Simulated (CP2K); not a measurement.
# SiF2 (SMILES F[Si]F) at PM3, part 2 of 2

CP2K 2026.2. The steps go on from the part before.

**3. The doublet cation at the same level**

File molecule.inp:

```
&GLOBAL
    PROJECT molecule
    RUN_TYPE ENERGY
    PRINT_LEVEL MEDIUM
&END GLOBAL

&FORCE_EVAL
    METHOD Quickstep
    &DFT
        CHARGE 1
        MULTIPLICITY 2
        UNRESTRICTED_KOHN_SHAM T
        &QS
            METHOD PM3
            EPS_DEFAULT 1.0E-10
            &SE
                &COULOMB
                    CUTOFF [angstrom] 50
                    RC_RANGE [angstrom] 0
                &END COULOMB
                &EXCHANGE
                    CUTOFF [angstrom] 50
                    RC_RANGE [angstrom] 0
                &END EXCHANGE
            &END SE
        &END QS
        &POISSON
            PERIODIC NONE
            POISSON_SOLVER ANALYTIC
        &END POISSON
        # SCF settings
        &SCF
            SCF_GUESS ATOMIC
            EPS_SCF 1.0E-06
            MAX_SCF 100
            ADDED_MOS 2
            &DIAGONALIZATION
                ALGORITHM STANDARD
            &END DIAGONALIZATION
            &MIXING
                METHOD DIRECT_P_MIXING
                ALPHA 0.4
            &END MIXING
        &END SCF
        &PRINT
            &MOMENTS
                PERIODIC F
                REFERENCE COM
                MAX_MOMENT 1
            &END MOMENTS
            &MO ON
                ENERGIES T
                OCCUPATION_NUMBERS T
                NDIGITS 6
                &EACH
                    QS_SCF 0
                &END EACH
                ADD_LAST NUMERIC
            &END MO
            &HIRSHFELD OFF
            &END HIRSHFELD
        &END PRINT
    &END DFT
    # atoms, cell and kinds
    &SUBSYS
        # vacuum box
        &CELL
            ABC [angstrom] 9 10.4 8.6
            PERIODIC NONE
        &END CELL
        &COORD
            SCALED T
            F    0.52771667   0.61765385   0.53252907
            Si   0.44313889   0.49330769   0.46747093
            F    0.55686111   0.38234615   0.51756395
        &END COORD
    &END SUBSYS
&END FORCE_EVAL
```

Run with:

```bash
OMP_NUM_THREADS=1 cp2k.psmp molecule.inp > molecule.out
```

Output:

```text
CP2K| version string:                                       CP2K version 2026.2
 CP2K| Input file name                                              molecule.inp

 GLOBAL| Basis set file name                                           BASIS_SET
 GLOBAL| Potential file name                                           POTENTIAL
 GLOBAL| Coordinate file name                                      __STD_INPUT__
 GLOBAL| Method name                                                        CP2K
 GLOBAL| Project name                                                   molecule
 GLOBAL| Run type                                                         ENERGY
 GLOBAL| FFT library                                                       FFTW3
 GLOBAL| Diagonalization library                                       ScaLAPACK
 GLOBAL| Global print level                                               MEDIUM
 GLOBAL| Total number of message passing processes                             1
 GLOBAL| Number of threads for this process                                    1
 GLOBAL| CPU model name                                                  UNKNOWN

 CELL| Volume [angstrom^3]:                                           804.960000
 CELL| Vector a [angstrom]:       9.000     0.000     0.000   |a| =     9.000000
 CELL| Vector b [angstrom]:       0.000    10.400     0.000   |b| =    10.400000
 CELL| Vector c [angstrom]:       0.000     0.000     8.600   |c| =     8.600000
 CELL| Angle (b,c), alpha [degree]:                                    90.000000
 CELL| Angle (a,c), beta  [degree]:                                    90.000000
 CELL| Angle (a,b), gamma [degree]:                                    90.000000
 CELL| Numerically orthorhombic:                                             YES
 CELL| Periodicity                                                          NONE

 GENERATE|  Preliminary Number of Bonds generated:                             0
 GENERATE|  Achieved consistency in connectivity generation.

                                   2008 - 2015

 SEMIEMPIRICAL|                             Coulomb Integral cutoff/taper values
 SEMIEMPIRICAL| Cutoff [a.u.]                                             94.486
 SEMIEMPIRICAL| Taper  [a.u.]                                             94.486
 SEMIEMPIRICAL| Range  [a.u.]                                              0.000

 SEMIEMPIRICAL|                            Exchange Integral cutoff/taper values
 SEMIEMPIRICAL| Cutoff [a.u.]                                             94.486
 SEMIEMPIRICAL| Taper  [a.u.]                                             94.486
 SEMIEMPIRICAL| Range  [a.u.]                                              0.000

 ATOMIC KIND INFORMATION

  1. Atomic kind: F                                     Number of atoms:       2

     Orbital Basis Set                                           Fluorine_STO-6G

       Number of orbital shell sets:                                           2
       Number of orbital shells:                                               2
       Number of primitive Cartesian functions:                               12
       Number of Cartesian basis functions:                                    4
       Number of spherical basis functions:                                    4
       Norm type:                                                              2

     AE Potential information for                                       Fluorine
       Gaussian exponent of the core charge distribution:               3.858025
       Electronic configuration (s p d ...):                       2   5   0   0

  2. Atomic kind: Si                                    Number of atoms:       1

     Orbital Basis Set                                            Silicon_STO-6G

       Number of orbital shell sets:                                           2
       Number of orbital shells:                                               2
       Number of primitive Cartesian functions:                               12
       Number of Cartesian basis functions:                                    4
       Number of spherical basis functions:                                    4
       Norm type:                                                              2

     AE Potential information for                                        Silicon
       Gaussian exponent of the core charge distribution:               1.623245
       Electronic configuration (s p d ...):                       2   2   0   0

 MOLECULE KIND INFORMATION

 All atoms are their own molecule, skipping detailed information

 TOTAL NUMBERS AND MAXIMUM NUMBERS

  Total number of            - Atomic kinds:                                   2
                             - Atoms:                                          3
                             - Shell sets:                                     6
                             - Shells:                                         6
                             - Primitive Cartesian functions:                 36
                             - Cartesian basis functions:                     12
                             - Spherical basis functions:                     12

  Maximum angular momentum of the orbital basis functions:                     1

 MODULE QUICKSTEP: ATOMIC COORDINATES IN ANGSTROM

   Atom Kind Element         X             Y             Z       Z(eff)     Mass
      1    1 F     9      4.749450      6.423600      4.579750   7.0000  18.9984
      2    2 Si   14      3.988250      5.130400      4.020250   4.0000  28.0855
      3    1 F     9      5.011750      3.976400      4.451050   7.0000  18.9984

 SCF PARAMETERS         Density guess:                                    ATOMIC
                        --------------------------------------------------------
                        max_scf:                                             100
                        max_scf_history:                                       0
                        max_diis:                                              4
                        --------------------------------------------------------
                        eps_scf:                                        1.00E-06
                        eps_scf_history:                                0.00E+00
                        eps_diis:                                       1.00E-01
                        eps_eigval:                                     1.00E-05
                        --------------------------------------------------------
                        level_shift [a.u.]:                             0.000000
                        added MOs                                         2    2
                        --------------------------------------------------------
                        Mixing method:                           DIRECT_P_MIXING
                        --------------------------------------------------------
                        No outer SCF

 PW_GRID| Information for grid number                                          1
 PW_GRID| Cutoff [a.u.]                                                      1.0
 PW_GRID| spherical cutoff:                                                   NO
 PW_GRID|   Bounds   1             -4       3                Points:           8
 PW_GRID|   Bounds   2             -4       4                Points:           9
 PW_GRID|   Bounds   3             -4       3                Points:           8
 PW_GRID| Volume element (a.u.^3)   9.431         Volume (a.u.^3)      5432.1394
 PW_GRID| Grid span                                                    FULLSPACE

 POISSON| Solver                                                        ANALYTIC
 POISSON| Periodicity                                                       NONE

 Extrapolation method: initial_guess

 Spin 1

 Number of electrons:                                                          9
 Number of occupied orbitals:                                                  9
 Number of molecular orbitals:                                                11

 Spin 2

 Number of electrons:                                                          8
 Number of occupied orbitals:                                                  8
 Number of molecular orbitals:                                                10

 Number of orbital functions:                                                 12
 Number of independent orbital functions:                                     12

 SCF WAVEFUNCTION OPTIMIZATION

  Step     Update method      Time    Convergence         Total energy    Change
  ------------------------------------------------------------------------------
     1 P_Mix/Diag. 0.40E+00    0.0     0.52586941       -32.7665851838 -3.28E+01
     2 P_Mix/Diag. 0.40E+00    0.0     0.25469314       -33.5115937772 -7.45E-01
     3 P_Mix/Diag. 0.40E+00    0.0     0.12665881       -33.9823507203 -4.71E-01
     4 P_Mix/Diag. 0.40E+00    0.0     0.08596036       -34.2884214500 -3.06E-01
     5 DIIS/Diag.  0.78E-02    0.0     0.10037388       -34.4856477653 -1.97E-01
     6 P_Mix/Diag. 0.40E+00    0.0     0.00407776       -34.8118735993 -3.26E-01
     7 DIIS/Diag.  0.37E-03    0.0     0.00305564       -34.8119178870 -4.43E-05
     8 DIIS/Diag.  0.71E-03    0.0     0.00100323       -34.8119995383 -8.17E-05
     9 DIIS/Diag.  0.76E-03    0.0     0.00308585       -34.8119957877  3.75E-06
    10 DIIS/Diag.  0.22E-03    0.0     0.00387942       -34.8120195525 -2.38E-05
    11 DIIS/Diag.  0.46E-03    0.0     0.00269935       -34.8120139877  5.56E-06
    12 DIIS/Diag.  0.14E-04    0.0     0.00005101       -34.8120208189 -6.83E-06
    13 DIIS/Diag.  0.47E-05    0.0     0.00002028       -34.8120208247 -5.80E-09
    14 DIIS/Diag.  0.88E-06    0.0     0.00000352       -34.8120208256 -8.94E-10
    15 DIIS/Diag.  0.28E-06    0.0     0.00000052       -34.8120208256 -2.54E-11

  *** SCF run converged in    15 steps ***

  Core-core repulsion energy [eV]:                            566.03390836632161
  Core Hamiltonian energy [eV]:                             -1636.85107071278480
  Two-electron integral energy [eV]:                          247.06780167508219
  Electronic energy [eV]:                                   -1513.31716987524374

  Total energy [eV]:                                         -947.28326150892224

  Atomic reference energy [eV]:                               949.16108261447118
  Heat of formation [kcal/mol]:                                43.30358685519742

 MO| ALPHA EIGENVALUES AND OCCUPATION NUMBERS
 MO|
 MO|  Index      Eigenvalue [a.u.]        Eigenvalue [eV]             Occupation
 MO|      1              -1.022446             -27.822175               1.000000
 MO|      2              -0.970729             -26.414880               1.000000
 MO|      3              -0.812256             -22.102606               1.000000
 MO|      4              -0.802215             -21.829394               1.000000
 MO|      5              -0.793380             -21.588967               1.000000
 MO|      6              -0.789373             -21.479926               1.000000
 MO|      7              -0.756015             -20.572220               1.000000
 MO|      8              -0.754818             -20.539648               1.000000
 MO|      9              -0.541178             -14.726207               1.000000
 MO|     10              -0.261232              -7.108471               0.000000
 MO|     11              -0.150677              -4.100139               0.000000
 MO| Sum:                                                               9.000000
 MO| E(Fermi):           -0.541178 a.u.        -14.726207 eV
 MO| Band gap:            0.279947 a.u.          7.617736 eV

 MO| BETA EIGENVALUES AND OCCUPATION NUMBERS
 MO|
 MO|  Index      Eigenvalue [a.u.]        Eigenvalue [eV]             Occupation
 MO|      1              -1.022510             -27.823902               1.000000
 MO|      2              -0.961151             -26.154262               1.000000
 MO|      3              -0.806961             -21.958537               1.000000
 MO|      4              -0.801533             -21.810829               1.000000
 MO|      5              -0.778186             -21.175516               1.000000
 MO|      6              -0.777945             -21.168973               1.000000
 MO|      7              -0.758675             -20.644609               1.000000
 MO|      8              -0.755495             -20.558067               1.000000
 MO|      9              -0.311982              -8.489453               0.000000
 MO|     10              -0.235197              -6.400032               0.000000
 MO| Sum:                                                               8.000000
 MO| E(Fermi):           -0.755495 a.u.        -20.558067 eV
 MO| Band gap:            0.443513 a.u.         12.068614 eV

 POPULATION ANALYSIS

 # Atom  Element  Kind  Atomic population (alpha,beta)   Net charge  Spin moment
      1     F        1           3.638180     3.587451    -0.225631     0.050729
      3     F        1           3.638181     3.587452    -0.225633     0.050729
      2     Si       2           1.723639     0.825097     1.451264     0.898543
 # Total charge and spin         9.000000     8.000000     1.000000

 SE_DIPOLE| Dipole type                                             non-periodic
 SE_DIPOLE| Moment [a.u.]           1.57309193       0.12268636       0.87288122
 SE_DIPOLE| Moment [Debye]          3.99840049       0.31183760       2.21864255
 SE_DIPOLE| Derivative [a.u.]       0.00000000       0.00000000       0.00000000

 ENERGY| Total FORCE_EVAL ( QS ) energy [hartree]            -34.812020825640012

 MEMORY| Estimated peak process memory [MiB]                                 138

 -------------------------------------------------------------------------------
 ----                             MULTIGRID INFO                            ----
 -------------------------------------------------------------------------------
 total grid count     :           600              cutoff [a.u.]            1.00

 -------------------------------------------------------------------------------
 -                                                                             -
 -                                T I M I N G                                  -
 -                                                                             -
 -------------------------------------------------------------------------------
 SUBROUTINE                       CALLS  ASD         SELF TIME        TOTAL TIME
                                MAXIMUM       AVERAGE  MAXIMUM  AVERAGE  MAXIMUM
 CP2K                                 1  1.0    0.002    0.002    0.028    0.028
 qs_energies                          1  2.0    0.000    0.000    0.023    0.023
 scf_env_do_scf                       1  3.0    0.000    0.000    0.022    0.022
 scf_env_do_scf_inner_loop           15  4.0    0.000    0.000    0.022    0.022
 qs_scf_new_mos                      15  5.0    0.000    0.000    0.017    0.017
 calculate_dm_sparse                 30  6.0    0.000    0.000    0.011    0.011
 cp_dbcsr_plus_fm_fm_t               30  7.0    0.000    0.000    0.011    0.011
 dbcsr_multiply_generic              30  8.0    0.001    0.001    0.008    0.008
 make_m2s                            60  9.0    0.000    0.000    0.005    0.005
 qs_ks_update_qs_env                 15  5.0    0.000    0.000    0.004    0.004
 rebuild_ks_matrix                   15  6.0    0.000    0.000    0.004    0.004
 build_se_fock_matrix                15  7.0    0.000    0.000    0.004    0.004
 build_fock_matrix_coulomb           15  8.0    0.000    0.000    0.004    0.004
 dbcsr_finalize                     529 10.2    0.001    0.001    0.003    0.003
 dbcsr_complete_redistribute         90  8.3    0.001    0.001    0.002    0.002
 -------------------------------------------------------------------------------

 -------------------------------------------------------------------------------
```

It took 0.22 s on 1 thread of Arm Neoverse V2, shared host.

**4. Results**

This closing draws on all 2 parts.

Level: PM3.

```
                                          quantity            value
                        singlet SiF2: total energy     -35.12605 Eh
                       singlet SiF2: dipole moment           0.13 D
                         singlet SiF2: HOMO energy         -8.61 eV
                         singlet SiF2: LUMO energy         -1.51 eV
                       singlet SiF2: HOMO–LUMO gap          7.10 eV
                   singlet SiF2: heat of formation  -153.8 kcal/mol
                      doublet cation: total energy     -34.81202 Eh
doublet cation: HOMO energy (highest over α and β)        -14.73 eV
 doublet cation: LUMO energy (lowest over α and β)         -8.49 eV
                 doublet cation: heat of formation    43.3 kcal/mol
vertical ionisation energy (to the doublet cation)         8.545 eV
```

In words: The vertical ionisation energy comes to 8.55 eV (824 kJ/mol).
